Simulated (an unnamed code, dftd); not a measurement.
Species: C2H, charge 0, doublet. C2H (SMILES C#[C], doublet).
B3LYP-D3(BJ)/def2-TZVP minimum from the unnamed code:
```
C
C 1 1.2000
H 1 1.0642 2 180.00
```
Charge 0, spin multiplicity 2.

Wanted: enthalpy of formation at 298 K (by atomisation, with harmonic B3LYP-D3(BJ) thermal terms and the atoms' measured values of the G2/97 table; no spin-orbit terms), in kcal/mol. Radicals and triplets start from unrestricted determinants; spin-orbit coupling is neglected. Correlated methods leave the cores frozen. Rows without X2C or -DK are non-relativistic. CBS(X,Y): correlation extrapolated as X^-3, Hartree-Fock from the larger set (Q,5: extrapolated as (X+1)exp(-9√X)). A bracket is a step between two methods taken in the basis named. Functionals run without relativity, which enters their misses. Double hybrids freeze cores in their MP2 part. '+ core + X2C': CCSD(T) terms for core correlation (cc-pwCVTZ) and scalar relativity (cc-pVTZ-DK). Where a partner has so few electrons that a lower coupled-cluster level is exact, that level stands in. The UHF reference of C2H ([C]#C, doublet) is spin-contaminated (<S^2> up to 0.36 over the pure value in the sets run).

Compared with CCSD(T)/CBS(cc-pVQZ,cc-pV5Z) + [CCSDT(Q) - CCSD(T)]/cc-pVTZ + [CCSDTQ - CCSDT(Q)]/cc-pVDZ + core + X2C (unnamed code): 135.8 kcal/mol.

Costs are rough ratios of core time, to one figure, on one kind of shared machine, summed over the single points of the molecules; atoms, geometries and frequencies are left out. The first row took roughly 1 core seconds; short runs hold start-up time.

| level | program | cost relative to the first row | difference (kcal/mol) |
|---|---|---|---|
| B2GP-PLYP/def2-TZVPD | unnamed code | 1 | 6.1 |
| CAM-B3LYP-D4/def2-TZVPD | unnamed code + dftd4 | 1 | 3.1 |
| wB97X-V/def2-TZVPD | unnamed code | 3 | 7.0 |
| CCSDT(Q)/aug-cc-pVDZ | unnamed code | 30 | 27.6 |
| CCSD(T)/aug-cc-pVTZ | unnamed code | 40 | 9.9 |
| CCSDTQ/cc-pVDZ | unnamed code | 200 | 27.4 |
| CCSDT(Q)/aug-cc-pVTZ | unnamed code | 600 | 9.0 |

The dearest row costs roughly 600 times the first. Costs within a factor of two don't rank. The table holds for this case alone.
